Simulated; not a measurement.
Consider the formal exchange of groups at a P–N bond: `OC(O)=NP` + `CSCO` → `OCSP` + `CN=C(O)O`.

Program: an electronic-structure code. Geometries: PBE0-D4/def2-TZVP. ΔE: electronic, gas phase. CCSD(T)/CBS adds triple-zeta CCSD(T) − MP2 to the extrapolated MP2 energy (def2 sets, frozen cores). DFT in def2-TZVPP. B3LYP here is the variant with VWN-RPA as its local correlation; programs differ in this. Each species was taken in one conformer, which may not be the lowest.

| level | ΔE (kJ/mol) | difference from CCSD(T)/CBS |
| --- | --- | --- |
| B2PLYP | 9.7 | 2.2 |
| r2SCAN | 7.9 | 0.4 |
| PBE0 | 6.9 | -0.6 |
| B3LYP | 7.9 | 0.4 |
| HF/def2-TZVPP | 14.8 | 7.3 |
| MP2/def2-TZVPP | 11.0 | 3.5 |
| MP2/def2-QZVPP | 10.8 | 3.3 |
| SCS-MP2/def2-QZVPP | 11.0 | 3.5 |
| HF/CBS(def2) | 15.7 | 8.2 |
| CCSD/CBS(def2) | 7.8 | 0.3 |
| CCSD(T)/CBS | 7.5 | 0 |

Largest T1 diagnostic among the species: 0.014.

In def2-TZVPP, CCSD(T) changes the Hartree–Fock value by −6.5 kJ/mol (the triples alone add −0.4 kJ/mol) and MP2 changes it by −3.8 kJ/mol.

CCSD(T)/CBS has its own doubt, a few kJ/mol and more with outer-core shells, so smaller differences from it don't rank the levels.

Wall-clock times of runs on species here (9 to 10 atoms): PBE0-D4/def2-TZVPP single point (4 runs), 1.9 to 7 s each on 2 to 4 threads; PBE0-D4/def2-TZVP vibrational analysis (3 runs), 2 to 4.5 min each on 2 threads. They ran on various AMD EPYC, Arm Neoverse and Intel Xeon processors. The hosts were shared, and the program was a development build.
